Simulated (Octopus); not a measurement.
# HBS (hydrogen boron sulfide), step by step, part 2 of 3

Octopus 16.4. The steps go on from the part before.

## Step 3: Energy and gradient at PZ81 LDA (scalar, in the pseudopotentials, hgh_lda potentials, box margin 4.5 angstrom, extra states 0, grid spacing 0.169 angstrom, mix field default) (run 2)

Run with:

```bash
OMP_NUM_THREADS=1 octopus > gs.log
```

The log of the run:

```text
Version                : 16.4
************************** Calculation Mode **************************
Input: [CalculationMode = gs]
Input: [SpinComponents = unpolarized]
******************************* Space ********************************
Octopus will run in 3 dimension(s).
Octopus will treat the system as periodic in 0 dimension(s).
Input: [AllElectronType = no]
Input: [PseudopotentialSet = hgh_lda]
Reading Coordinates from Coordinates block
****************************** Species *******************************
  Species 'B'
    type             : pseudopotential
    file format      : HGH
    valence charge   : 3.0
    atomic number    :   5
    form on file     : kleinman-bylander
    lmax             : 1
    llocal           : -1
    projectors per l : 3
    total projectors : 6
    application form : kleinman-bylander
    orbitals         :  4
    bound orbitals   :  4
  Species 'S'
    type             : pseudopotential
    file format      : HGH
    valence charge   : 6.0
    atomic number    :  16
    form on file     : kleinman-bylander
    lmax             : 1
    llocal           : -1
    projectors per l : 3
    total projectors : 6
    application form : kleinman-bylander
    orbitals         :  4
    bound orbitals   :  4
  Species 'H'
    type             : pseudopotential
    file format      : HGH
    valence charge   : 1.0
    atomic number    :   1
    form on file     : kleinman-bylander
    lmax             :-1
    llocal           : -1
    projectors per l : 3
    total projectors : 0
    application form : local
    orbitals         :  1
    bound orbitals   :  1
***************************** Symmetries *****************************
Symmetry elements :
Symmetry group    : C1
Input: [CurvMethod = curv_affine]
Input: [DerivativesStencil = stencil_star]
Input: [SmearingFunction = semiconducting]
Input: [SymmetrizeDensity = no]
******************************* States *******************************
Total electronic charge  =       10.000
Number of states         =        5
States block-size        =        4
************************** Parallelization ***************************
Info: Octopus will run in *serial*
******************************** Grid ********************************
Simulation Box:
  Type = minimum
  Radius  [A] =   4.500
Main mesh:
  Spacing [A] = ( 0.169, 0.169, 0.169)    volume/point [A^3] =      0.00483
  # inner mesh =     115292
  # total mesh =     160149
  Grid Cutoff [eV] =  1316.585996    Grid Cutoff [Ry] =    96.767294
Input: [StatesPack = yes]
Input: [StatesOrthogonalization = cholesky_serial]
**************************** Theory Level ****************************
Input: [TheoryLevel = kohn_sham]
Exchange-correlation:
  Exchange
    Slater exchange (LDA)
  Correlation
    Perdew & Zunger (Modified) (LDA)
****************************** Hartree *******************************
Input: [DressedOrbitals = no]
The chosen Poisson solver is 'interpolating scaling functions'
Input: [FilterPotentials = filter_TS]
Info: Pseudopotential for B
  Radii for localized parts:
    local part     =  1.0 A
    non-local part =  1.0 A
    orbitals       =  5.6 A
Info: Pseudopotential for S
  Radii for localized parts:
    local part     =  0.9 A
    non-local part =  1.1 A
    orbitals       =  4.6 A
Info: Pseudopotential for H
  Radii for localized parts:
    local part     =  0.4 A
    non-local part =  0.0 A
    orbitals       =  4.6 A
Input: [RelativisticCorrection = non_relativistic]
Input: [DFTULevel = dft_u_none]
Input: [MagneticConstrain = 0]
****************** Approximate memory requirements *******************
Mesh
  global  :       1.2 MiB
  local   :       4.9 MiB
  total   :       6.1 MiB
States
  real    :       6.1 MiB (par_kpoints + par_states + par_domains)
  complex :      12.2 MiB (par_kpoints + par_states + par_domains)
Info: Generating external potential
      done.
Input: [InteractionTiming = timing_exact]
Info: Octopus initialization completed.
Info: Starting calculation mode.
Info: Allocating ground state wave-functions
      Block       1 contains       4 states:       1 -       4
      Block       2 contains       1 states:       5 -       5
Info: Ground-state allocation done.
Info: Could not find 'restart/gs' directory for restart.
Info: No restart information will be read.
** Warning:
**   Unable to read wavefunctions.
**   Starting from scratch!
**************************** Eigensolver *****************************
Input: [Eigensolver = cg]
Input: [Preconditioner = pre_filter]
Input: [PreconditionerFilterFactor = 0.5000]
Input: [SubspaceDiagonalization = standard]
Input: [MixField = potential] (what to mix during SCF cycles)
Input: [MixingScheme = broyden]
Info: Mixing uses    4 steps and restarts after   20 steps.
Input: [LCAOStart = lcao_states]
Input: [LCAOScaleFactor = 1.000]
Input: [LCAOMaximumOrbitalRadius = 10.58 A]
Info: Double-precision storage for     4 extra orbitals will be allocated.
Info: Unnormalized total charge =      9.999102
Info: Renormalized total charge =     10.000000
Info: Setting up Hamiltonian.
Info: Performing initial LCAO calculation with      9 orbitals.
Info: Getting Hamiltonian matrix elements.
Eigenvalues [eV]
 #st  Spin   Eigenvalue      Occupation
   1   --   -20.545429       2.000000
   2   --   -13.250928       2.000000
   3   --   -10.837410       2.000000
   4   --    -9.094103       2.000000
   5   --    -9.093610       2.000000
Info: Ground-state restart information will be written to 'restart/gs'.
Info: SCF using real wavefunctions.
Info: Starting SCF iteration.
*********************** SCF CYCLE ITER #    1 ************************
 etot  = -4.01989432E+02 abs_ev   =  6.57E+00 rel_ev   =  4.97E-02
 ediff =        1.48E+01 abs_dens =  1.62E+00 rel_dens =  1.62E-01
Converged eigenvectors: 0
#  State  Eigenvalue [eV]  Occupation    Error
      1      -21.181584    2.000000   ( 7.8E-02)
      2      -14.230840    2.000000   ( 1.0E-01)
      3      -11.656772    2.000000   ( 7.8E-02)
      4       -9.518123    2.000000   ( 5.0E-02)
      5       -9.517816    2.000000   ( 5.0E-02)
                                                                     ^
*********************** SCF CYCLE ITER #    2 ************************
 etot  = -3.93082109E+02 abs_ev   =  9.40E+00 rel_ev   =  7.66E-02
 ediff =        3.27E-01 abs_dens =  1.46E-01 rel_dens =  1.46E-02
Converged eigenvectors: 0
#  State  Eigenvalue [eV]  Occupation    Error
      1      -19.913979    2.000000   ( 1.3E-02)
      2      -13.214405    2.000000   ( 1.4E-02)
      3      -10.884768    2.000000   ( 1.2E-02)
      4       -8.695156    2.000000   ( 8.0E-03)
      5       -8.694884    2.000000   ( 8.2E-03)
                                                                     ^
[eigenvalue tables of the cycles between left out]
*********************** SCF CYCLE ITER #    3 ************************
 etot  = -3.59770718E+02 abs_ev   =  2.01E+01 rel_ev   =  1.96E-01
 ediff =        1.22E+00 abs_dens =  7.57E-01 rel_dens =  7.57E-02
*********************** SCF CYCLE ITER #    4 ************************
 etot  = -3.72669246E+02 abs_ev   =  8.31E+00 rel_ev   =  7.49E-02
 ediff =        4.74E-01 abs_dens =  2.59E-01 rel_dens =  2.59E-02
*********************** SCF CYCLE ITER #    5 ************************
 etot  = -3.75068155E+02 abs_ev   =  8.21E-01 rel_ev   =  7.35E-03
 ediff =        8.82E-02 abs_dens =  2.41E-01 rel_dens =  2.41E-02
*********************** SCF CYCLE ITER #    6 ************************
 etot  = -3.73710266E+02 abs_ev   =  8.65E-01 rel_ev   =  7.80E-03
 ediff =        4.99E-02 abs_dens =  4.39E-01 rel_dens =  4.39E-02
*********************** SCF CYCLE ITER #    7 ************************
 etot  = -3.71215941E+02 abs_ev   =  1.44E+00 rel_ev   =  1.32E-02
 ediff =        9.17E-02 abs_dens =  7.66E-02 rel_dens =  7.66E-03
*********************** SCF CYCLE ITER #    8 ************************
 etot  = -3.69823975E+02 abs_ev   =  7.25E-01 rel_ev   =  6.66E-03
 ediff =        5.12E-02 abs_dens =  9.38E-02 rel_dens =  9.38E-03
*********************** SCF CYCLE ITER #    9 ************************
 etot  = -3.70462554E+02 abs_ev   =  3.65E-01 rel_ev   =  3.34E-03
 ediff =        2.35E-02 abs_dens =  1.75E-02 rel_dens =  1.75E-03
*********************** SCF CYCLE ITER #   10 ************************
 etot  = -3.70716276E+02 abs_ev   =  1.27E-01 rel_ev   =  1.16E-03
 ediff =        9.32E-03 abs_dens =  9.19E-03 rel_dens =  9.19E-04
*********************** SCF CYCLE ITER #   11 ************************
 etot  = -3.70668879E+02 abs_ev   =  3.49E-02 rel_ev   =  3.19E-04
 ediff =        1.74E-03 abs_dens =  9.44E-03 rel_dens =  9.44E-04
*********************** SCF CYCLE ITER #   12 ************************
 etot  = -3.70641275E+02 abs_ev   =  1.72E-02 rel_ev   =  1.57E-04
 ediff =        1.01E-03 abs_dens =  1.35E-03 rel_dens =  1.35E-04
*********************** SCF CYCLE ITER #   13 ************************
 etot  = -3.70646926E+02 abs_ev   =  5.10E-03 rel_ev   =  4.67E-05
 ediff =        2.08E-04 abs_dens =  2.82E-03 rel_dens =  2.82E-04
*********************** SCF CYCLE ITER #   14 ************************
 etot  = -3.70648073E+02 abs_ev   =  1.74E-03 rel_ev   =  1.60E-05
 ediff =        4.21E-05 abs_dens =  5.49E-04 rel_dens =  5.49E-05
*********************** SCF CYCLE ITER #   15 ************************
 etot  = -3.70647572E+02 abs_ev   =  1.27E-04 rel_ev   =  1.16E-06
 ediff =        1.84E-05 abs_dens =  8.18E-05 rel_dens =  8.18E-06
*********************** SCF CYCLE ITER #   16 ************************
 etot  = -3.70648004E+02 abs_ev   =  5.48E-04 rel_ev   =  5.02E-06
 ediff =        1.59E-05 abs_dens =  3.77E-04 rel_dens =  3.77E-05
*********************** SCF CYCLE ITER #   17 ************************
 etot  = -3.70650005E+02 abs_ev   =  1.27E-03 rel_ev   =  1.17E-05
 ediff =        7.35E-05 abs_dens =  9.23E-05 rel_dens =  9.23E-06
*********************** SCF CYCLE ITER #   18 ************************
 etot  = -3.70650128E+02 abs_ev   =  2.20E-05 rel_ev   =  2.01E-07
 ediff =        4.52E-06 abs_dens =  3.79E-05 rel_dens =  3.79E-06
*********************** SCF CYCLE ITER #   19 ************************
 etot  = -3.70650212E+02 abs_ev   =  5.18E-05 rel_ev   =  4.74E-07
 ediff =        3.08E-06 abs_dens =  6.43E-05 rel_dens =  6.43E-06
*********************** SCF CYCLE ITER #   20 ************************
 etot  = -3.70650306E+02 abs_ev   =  1.40E-04 rel_ev   =  1.28E-06
 ediff =        3.48E-06 abs_dens =  6.70E-05 rel_dens =  6.70E-06
*********************** SCF CYCLE ITER #   21 ************************
 etot  = -3.70650267E+02 abs_ev   =  1.39E-05 rel_ev   =  1.27E-07
 ediff =        1.44E-06 abs_dens =  4.20E-06 rel_dens =  4.20E-07
Converged eigenvectors: 0
#  State  Eigenvalue [eV]  Occupation    Error
      1      -18.267885    2.000000   ( 1.9E-07)
      2      -11.791523    2.000000   ( 1.7E-07)
      3       -9.465077    2.000000   ( 2.3E-07)
      4       -7.541172    2.000000   ( 1.4E-07)
      5       -7.540938    2.000000   ( 1.4E-07)
                                                                     ^
*********************** SCF CYCLE ITER #   22 ************************
 etot  = -3.70650287E+02 abs_ev   =  2.72E-06 rel_ev   =  2.49E-08
 ediff =        7.50E-07 abs_dens =  6.52E-06 rel_dens =  6.52E-07
Converged eigenvectors: 0
#  State  Eigenvalue [eV]  Occupation    Error
      1      -18.267888    2.000000   ( 2.0E-07)
      2      -11.791514    2.000000   ( 1.9E-07)
      3       -9.465079    2.000000   ( 2.4E-07)
      4       -7.541175    2.000000   ( 1.3E-07)
      5       -7.540940    2.000000   ( 1.3E-07)
                                                                     ^
Info: SCF converged in   22 iterations
** Warning:
**   Some of the states are not fully converged!
Info: Number of matrix-vector products:       1270
Octopus emitted 2 warnings.
```

Run time: 24 s. Hardware: 1 thread of AMD EPYC (Zen 3), shared host; peak memory 0.11 GiB.

Runs 3 to 25 aren't shown in full; the table further down has their settings and results.

(Continued in part 3 of 3.)
